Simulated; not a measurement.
System: C₇H₁₃, net charge 0, doublet state. It need not be the lowest isomer of its formula. 
Geometry from a B3LYP-D3(BJ)/def2-TZVP optimisation:
```
C
H 1 1.0950
H 1 1.0975 2 106.59
C 1 1.4888 2 109.92 3 -118.51
C 4 1.3818 1 124.83 2 -5.26
C 5 1.3789 4 125.41 1 -179.25
H 6 1.0805 5 121.45 4 -180.00
H 6 1.0829 7 117.46 5 -179.97
H 4 1.0873 5 118.21 6 -0.48
H 5 1.0878 6 117.61 7 0.03
C 1 1.5441 2 108.88 3 115.98
H 11 1.0963 1 107.39 2 178.07
C 11 1.5276 12 108.16 1 120.27
H 13 1.0907 11 111.49 12 -60.30
H 13 1.0918 14 108.20 11 -122.39
H 13 1.0940 14 107.70 15 -116.20
C 11 1.5276 12 108.14 13 120.49
H 17 1.0918 11 111.15 12 -61.12
H 17 1.0921 18 107.98 11 -122.50
H 17 1.0936 18 107.65 19 -116.12
```
Charge 0, spin multiplicity 2.
Markedly spin-contaminated UHF reference, which strains HF, MP2 and, less, CCSD(T): C=C[CH]CC(C)C.

Wanted: enthalpy of formation at 298 K (from the atomisation energy, B3LYP-D3(BJ)/def2-TZVP harmonic zero-point and thermal terms from the program, and the atoms' enthalpies of formation in the G2/97 table; no spin-orbit terms, and no core term in the frozen-core levels), in kJ/mol. Correlated levels leave the core frozen unless marked. Open shells are spin-unrestricted. No spin-orbit coupling. No relativistic terms. The coupled-cluster limit lacks core correlation, which all-electron functionals hold. Basis-set limits of correlation are two-point, X^-3; Hartree-Fock from the larger set. [CCSD(T)-MP2]/basis is that difference in the basis named.

```
level                                                     program  enthalpy of formation at 298 K (kJ/mol)  minus last row
-------------------------------------------------  --------------  ---------------------------------------  --------------
HF/6-31G                                                  unnamed                                   2223.3          2142.0
PBE/def2-TZVPD                                            unnamed                                    -61.5          -142.8
r2SCAN-D4/def2-TZVPD                              unnamed + dftd4                                     35.2           -46.1
PBE0-D3(BJ)/def2-TZVP                             unnamed + dftd3                                     -8.4           -89.7
PBE0-D4/def2-TZVPD                                unnamed + dftd4                                     -6.3           -87.6
PBE0/def2-TZVP                                            unnamed                                     29.3           -52.0
r2SCANh-D4/def2-TZVPD                             unnamed + dftd4                                     64.8           -16.5
r2SCANh/def2-TZVPD                                        unnamed                                     76.6            -4.7
HSE06-D4/def2-TZVPD                               unnamed + dftd4                                    -11.4           -92.7
B2PLYP-D3(BJ)/def2-TZVPD                          unnamed + dftd3                                    138.7            57.4
MP2/cc-pVTZ                                               unnamed                                    196.7           115.4
RI-MP2/cc-pVTZ                                            unnamed                                    197.5           116.2
SCS-MP2/6-31G                                             unnamed                                   1089.1          1007.8
SCS-MP2/6-31G*                                            unnamed                                    745.5           664.2
RI-MP2/CBS(cc-pVTZ,cc-pVQZ)+[CCSD(T)-MP2]/cc-pVTZ         unnamed                                     81.3             0.0
```
